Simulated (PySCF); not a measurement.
Dipole moment of molecules with a metal or metalloid centre, at PBE and at PBE0.

Values in D, from PySCF. Where two bases are given, the first is that of PBE. PBE0 is a level with its own limits.

| system | basis | PBE | PBE0 | PBE − PBE0 |
|---|---|---|---|---|
| Ge(F)3(Et) singlet | def2-TZVP | 3.80 | 3.95 | -0.14 |
| B(Cl)3 singlet | def2-TZVP | 0.00 | 0.00 | 0.00 |
| Ga(I)3 singlet | def2-TZVP | 0.00 | 0.00 | 0.00 |
| Mn(Cp)(CO)3 singlet | def2-SVP | 3.86 | 3.51 | 0.35 |
| F[SiH](F)[SiH](Cl)Cl singlet | def2-TZVP | 0.45 | 0.48 | -0.03 |
| Al(Cl)(nPr)2 singlet | def2-SVP | 1.23 | 1.33 | -0.10 |
| Si(H)2 singlet | def2-TZVP | 0.13 | 0.15 | -0.02 |
| C[Si](O)(O)[Ge]([CH3])([CH3])[CH3] singlet | def2-SVP | 0.99 | 0.94 | 0.05 |
| Ga(CF3)(Cl)2 singlet | def2-TZVP | 0.13 | 0.11 | 0.02 |
| Si(I)(OH)3 singlet | def2-TZVP | 0.38 | 0.49 | -0.12 |
| Si(I)(OH) singlet | def2-TZVP | 2.57 | 2.72 | -0.15 |
| B(CF3)2(H) singlet | def2-TZVP | 1.25 | 1.45 | -0.20 |
| Sn(GeH3)(OH)3 singlet | def2-TZVP | 0.76 | 0.87 | -0.12 |
| Ge(H)(OH)3 singlet | def2-TZVP | 1.25 | 1.23 | 0.02 |
| Al(Cl)2(tBu) singlet | def2-TZVP | 1.47 | 1.52 | -0.04 |
| Al(H)2(NHMe) singlet | def2-TZVP | 1.34 | 1.19 | 0.15 |
| Al(H)(Br)(Vi) singlet | def2-TZVP | 1.95 | 2.04 | -0.09 |
| Si(Cl)(F)(GeH3)2 singlet | def2-TZVP | 1.52 | 1.67 | -0.14 |
| [CH3][Al]([CH3])[O][SiH](C)C singlet | def2-SVP | 0.62 | 0.61 | 0.01 |
| Ge(H)(NHMe)3 singlet | def2-SVP | 1.18 | 1.19 | -0.02 |
| C[Si](C)(O)[SiH3] singlet | def2-TZVP | 1.22 | 1.22 | 0.00 |
| CN(C)[SiH2][Al]([CH3])[CH3] singlet | def2-SVP | 1.16 | 1.13 | 0.03 |
| B(F)(Cl)2(NH3) singlet | def2-TZVP | 6.13 | 6.28 | -0.15 |
| Si(SH)2 singlet | def2-TZVP | 1.03 | 1.07 | -0.04 |

### Question
What do these rows say about the size and sign of the difference from PBE0?

### Answer
The mean difference from PBE0 is -0.03 D (median -0.03) and the mean absolute one 0.08 D (median 0.05); PBE lies above in 8 and below in 16 of 24 cases. It is closest for Ga(I)3 singlet (0.00), B(Cl)3 singlet (0.00), C[Si](C)(O)[SiH3] singlet (0.00) and furthest off for Mn(Cp)(CO)3 singlet (0.35), B(CF3)2(H) singlet (-0.20), Si(I)(OH) singlet (-0.15).
